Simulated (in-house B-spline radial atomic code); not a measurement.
## Removing the outer electron from species of like outer shells: Li to Fr

All numbers come from an all-electron radial atomic-structure program (B-spline basis), all electrons, at the radial basis limit: mean fields, RPA and GW scalar-relativistic (one-electron X2C; non-relativistic for the lightest neutral atoms and singly charged ions), without spin-orbit coupling, Breit or QED terms, open shells spin-polarised at highest spin; Brueckner, CI + MBPT and self-energy runs four-component with Breit and QED terms. References are NIST's ionisation energies.

Columns: (a) minus the highest LDA VWN5 level; (b) exact exchange + RPA + SOSEX on PBE; (c) minus the highest PBE0 level; (d) PBE0, difference of total energies; (e) minus the highest B3LYP (VWN-RPA) level. Each gives computed minus reference, in eV; a star marks a semi-empirical reference. Species are left out where the tabulated value is theory, is uncertain by more than 0.12 eV, or (13 ions, such as In⁴⁺, Te⁴⁺ and Bi⁴⁺) lies off its series for all methods alike, which flatters the means a little.

```csv
species,configuration,reference (eV),(a),(b),(c),(d),(e)
Li,[He] 2s1,5.39,-2.23,-0.02,-1.56,+0.18,-1.74
K,[Ar] 4s1,4.34,-1.71,-0.05,-1.34,+0.05,-1.43
Rb,[Kr] 5s1,4.18,-1.63,-0.05,-1.31,+0.03,-1.38
Cs,[Xe] 6s1,3.89,?,?,?,?,?
Fr,[Rn] 7s1,4.07,-1.59,-0.06,-1.32,-0.03,-1.38
```

**Question.** What are the differences for Cs?

**Answer.** (a) -1.51; (b) -0.06; (c) -1.23; (d) 0.00; (e) -1.30 eV.

**Question.** How do the methods rank over these species?

**Answer.** Mean absolute differences: exact exchange + RPA + SOSEX on PBE 0.05 eV; PBE0, difference of total energies 0.06 eV; minus the highest PBE0 level 1.35 eV; minus the highest B3LYP (VWN-RPA) level 1.45 eV; minus the highest LDA VWN5 level 1.73 eV. One-signed throughout: minus the highest LDA VWN5 level (too low), exact exchange + RPA + SOSEX on PBE (too low), minus the highest PBE0 level (too low), minus the highest B3LYP (VWN-RPA) level (too low). Levels of semilocal functionals lie too high since their potentials lack the −1/r tail; exact exchange restores part of it.

Timing: 41 timed runs behind this took 1.2 s to 7.4 min of wall time each (median 16 s), on one thread of Arm Neoverse N1 (where recorded). Some hosts were shared with other jobs.
